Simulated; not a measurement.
Input file for the program: U-B3LYP/cc-pVTZ on NH2 (SMILES [NH2]), 2S+1 = 2, a point of a bond scan (R = 3.291 Å).

Input:
```yaml
crystal:
  periodic: [false, false, false]
  atoms:
    - {symbol: N, position_ang: [-0.00062152, 0.14186962, 0.00000000]}
    - {symbol: H, position_ang: [-2.57155122, -1.91235508, 0.00000000]}
    - {symbol: H, position_ang: [0.80838769, -0.49301171, 0.00000000]}
basis:
  gaussian:
    orbitals: cc-pVTZ
hamiltonian:
  xc: {name: B3LYP}
magnetization: {spin_polarized: true, initial_magnetization: 1}
```

The head of its log:

```
WARN dft: RAYON_NUM_THREADS=1 ignored (pool sized by the plan → 1); use --threads N
Functional definition: B3LYP
integrals: 0.00 GiB planned
295 factors; their error is unknown
mean field: 0.10 GiB planned
mean field evaluation 1: about -1501.6772 eV, gradient 3.8e1 eV
mean field evaluation 2: about -1449.8183 eV, gradient 8.0e1 eV
```

Question: Predict the final total energy.

Answer: -55.7457 hartree. Its determinant has ⟨S²⟩ = 1.74, a mixture of spin states.
